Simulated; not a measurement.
Someone proposes this structure and relaxes it. CHO (intended: SMILES [CH]=O), all coordinates scaled by 1.25.

```xyz
3

C     -0.0366     0.4224     0.0318
O      1.2926    -0.2165    -0.0011
H     -1.2560    -0.2059    -0.0306
```
Charge 0, spin multiplicity 2.

Task: What does the optimisation end at, by frozen-core CCSD(T)/def2-TZVP, unrestricted?

Result: After 8 energy evaluations the energy has fallen by 283.8 kJ/mol and the intended bonds are there. Against the start: Newly counted as bonds: C1–H3 (1.37 → 1.12 Å). The end point (Cs): minimum.

Final geometry:
Bonds (Å): C1–O2 1.181, C1–H3 1.124; angles (°): O2–C1–H3 124.4.

At the end point <S²> of the reference = 0.77. Bonds are judged by distance (1.2 times the sum of covalent radii, 1.32 for bridging hydrogen, 1.5 where pieces are held stiffly; atoms across a flat four-ring of two O, N, S or halogen bridges, and doubly bridged s-block atoms, are not joined).
